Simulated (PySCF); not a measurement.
## Basis-set dependence of population analyses: `C#C[C@H](F)Cl`

Compound: C3H2ClF.
Numbering: `[CH:1]#[C:2][C@H:3]([F:4])[Cl:5]` (hydrogens: H6 on C1; H7 on C3)

PBE0 throughout (PySCF), one geometry, spherical d and f functions. Isolated species at its PBE0-D3(BJ)/def2-SVP geometry, gas phase.

Mulliken charges (e):

```
        basis  functions      C1      C2      C3      F4     Cl5      H6      H7
       STO-3G         31  -0.099  -0.039  +0.068  -0.055  -0.141  +0.136  +0.130
        6-31G         53  -0.401  +0.212  -0.175  -0.279  +0.087  +0.301  +0.254
     pcSseg-0         53  -0.268  -0.054  +0.004  -0.325  +0.024  +0.298  +0.321
       6-31G*         78  -0.446  +0.283  -0.029  -0.285  -0.016  +0.258  +0.235
     def2-SVP         84  -0.369  +0.241  +0.287  -0.205  -0.125  +0.065  +0.104
      cc-pVDZ         84  -0.331  +0.379  +0.064  -0.170  -0.077  +0.029  +0.106
     pcSseg-1        102  -0.259  +0.200  +0.162  -0.267  -0.098  +0.088  +0.174
  aug-cc-pVDZ        137  +0.838  -0.136  +0.393  -0.443  -0.080  -0.542  -0.030
6-311+G(2d,p)        155  -1.074  +1.029  -0.199  -0.175  +0.050  +0.174  +0.194
    def2-TZVP        173  -0.058  -0.103  +0.089  -0.160  -0.099  +0.193  +0.136
      cc-pVTZ        182  -0.144  -0.026  +0.175  -0.164  -0.114  +0.163  +0.109
     IGLO-III        204  -0.158  +0.009  +0.015  -0.206  +0.048  +0.163  +0.129
```

IAO charges (e):

```csv
basis,functions,C1,C2,C3,F4,Cl5,H6,H7
STO-3G,31,-0.121,-0.064,+0.016,-0.085,-0.076,+0.172,+0.158
6-31G,53,-0.165,-0.054,+0.133,-0.252,-0.073,+0.215,+0.195
pcSseg-0,53,-0.155,-0.055,+0.129,-0.242,-0.075,+0.206,+0.193
6-31G*,78,-0.165,-0.058,+0.178,-0.265,-0.078,+0.208,+0.180
def2-SVP,84,-0.169,-0.053,+0.180,-0.270,-0.070,+0.204,+0.177
cc-pVDZ,84,-0.175,-0.056,+0.182,-0.267,-0.077,+0.211,+0.182
pcSseg-1,102,-0.173,-0.057,+0.181,-0.275,-0.073,+0.213,+0.185
aug-cc-pVDZ,137,-0.180,-0.053,+0.184,-0.282,-0.075,+0.217,+0.189
"6-311+G(2d,p)",155,-0.180,-0.052,+0.179,-0.283,-0.070,+0.217,+0.190
def2-TZVP,173,-0.182,-0.053,+0.184,-0.283,-0.069,+0.216,+0.187
cc-pVTZ,182,-0.182,-0.053,+0.185,-0.280,-0.073,+0.216,+0.187
IGLO-III,204,-0.183,-0.052,+0.178,-0.284,-0.065,+0.217,+0.189
```

**Question.** Which scheme is steadiest as the basis changes?

**Answer.** Largest range over the bases for any column: IAO 0.20 e, Mulliken 1.91 e. IAO charges move least and Mulliken charges most, counted in e. Without the minimal STO-3G basis the ranges are IAO 0.06, Mulliken 1.91 e.

**Question.** How much do the charges still move between the two largest bases, cc-pVTZ and IGLO-III?

**Answer.** At most, over all atoms: Mulliken 0.162 e, IAO 0.008 e.

**Question.** What do the same runs give for the total energy, the frontier levels and the dipole moment?

**Answer.** 
```csv
basis,energy (Eh),HOMO (eV),LUMO (eV),μ (D)
STO-3G,-667.2436,-6.71,2.67,2.17
6-31G,-674.9937,-8.56,-0.37,2.53
pcSseg-0,-674.0693,-8.81,-0.52,2.56
6-31G*,-675.0588,-8.34,-0.28,2.13
def2-SVP,-674.7792,-8.48,-0.30,2.00
cc-pVDZ,-675.1031,-8.45,-0.34,2.02
pcSseg-1,-675.0473,-8.65,-0.57,2.16
aug-cc-pVDZ,-675.1226,-8.61,-0.74,2.02
"6-311+G(2d,p)",-675.1674,-8.62,-0.77,2.03
def2-TZVP,-675.1897,-8.57,-0.59,1.96
cc-pVTZ,-675.1873,-8.55,-0.55,1.97
IGLO-III,-675.1882,-8.57,-0.62,1.92
```

The dipole is fixed by the density alone, so its range of 0.64 D shows that the density itself changes with the basis, not only its division among atoms.

Cost: 12 timed runs behind this (inputs of 7 atoms) took 1.6 to 13 s of wall time each (median 5 s), on one thread (processor not recorded). For example: PBE0/STO-3G NMR shielding, 1.6 s; PBE0/6-31G NMR shielding, 3.2 s; PBE0/6-31G* NMR shielding, 4.3 s; PBE0/aug-cc-pVDZ NMR shielding, 8.4 s; PBE0/def2-TZVP NMR shielding, 12 s; PBE0/IGLO-III NMR shielding, 13 s. This isn't a like-for-like benchmark.
